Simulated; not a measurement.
How the cohesive energy of zinc-blende MgS (metastable phase) moves with the method

No measured value is used here.

```tsv
level (code)	value (eV/atom)	cell (Å³/atom)
LDA	4.27	21.88
PBE	3.71	23.12
r²SCAN	3.98	22.69
PBE0	3.75	22.68
Hartree–Fock	2.91	23.58
```

Free atoms are spin-polarised, in the lowest state found; at levels without +SOC their spin–orbit coupling is left out.  Each level is taken at its own relaxed cell. Cutoffs and k meshes differ between the levels. The program's density-functional and Hartree–Fock values are scalar-relativistic unless marked +SOC, with PAW data made under PBE.

The program is a quantum-chemistry and plane-wave code.
